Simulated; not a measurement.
Lewis adducts of In(Cl)3. Isolated molecules, 0 K electronic values unless said otherwise. One relaxed conformer stands for each flexible species; it need not be the lowest. Strings in code marks are SMILES.

Quantity: electronic binding energy of the ligand (relaxed singlet parts, no counterpoise or zero-point term), in kcal/mol.

A: NH3: [In(Cl)3(NH3)]
B: CH3CN: [In(Cl)3(CH3CN)]
C: O(CH3)2: [In(Cl)3(O(CH3)2)]

Task: Order them by electronic binding energy of the ligand (relaxed singlet parts, no counterpoise or zero-point term) (lowest first) at the level frozen-core CCSD(T)/def2-TZVPP // B3LYP-D3(BJ)/def2-SVP.

Result: B (22.4 kcal/mol), C (26.4 kcal/mol), A (31.5 kcal/mol)
